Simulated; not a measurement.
Job for the program: R-BLYP/def2-TZVPPD on H2O (SMILES O) with ghost functions. Files ending in .json are basis or fitting sets from the Basis Set Exchange.

Input:
```yaml
crystal:
  periodic: [false, false, false]
  atoms:
    - {symbol: O, position_ang: [-0.76452412, 1.52331198, 1.68624925]}
    - {symbol: H, position_ang: [-1.56022464, 1.24326808, 2.15725496]}
    - {symbol: H, position_ang: [-1.02381147, 2.20764518, 1.05545184]}
basis:
  gaussian:
    orbitals: def2-TZVPPD.json
    ghost_atoms:
      - {symbol: C, position_ang: [0.00465871, 0.65506392, -1.10180150]}
      - {symbol: Al, position_ang: [0.15315316, -0.07140477, 0.73564969]}
      - {symbol: C, position_ang: [1.93289906, -0.09291338, 1.57865918]}
      - {symbol: C, position_ang: [-1.15786005, -1.44618792, 1.29854486]}
      - {symbol: H, position_ang: [0.46203798, -0.02607496, -1.82726899]}
      - {symbol: H, position_ang: [0.52357125, 1.61294718, -1.22390372]}
      - {symbol: H, position_ang: [-1.03133044, 0.79667961, -1.42949236]}
      - {symbol: H, position_ang: [1.88038753, -0.25454227, 2.65982725]}
      - {symbol: H, position_ang: [2.48305907, 0.83886942, 1.41459742]}
      - {symbol: H, position_ang: [2.55348150, -0.89853897, 1.17156102]}
      - {symbol: H, position_ang: [-1.22614783, -1.54824823, 2.38786421]}
      - {symbol: H, position_ang: [-0.86994613, -2.43432472, 0.92419760]}
      - {symbol: H, position_ang: [-2.16942039, -1.26098833, 0.92022612]}
hamiltonian:
  xc: {name: BLYP}
scf: {lower_state_search: off}
```

Q: What total energy does the run end on?

A: -76.4524 hartree.

Q: How many basis functions does it have, and what does it roughly cost on one machine?

A: 386 functions; around 8 core-seconds (rough).
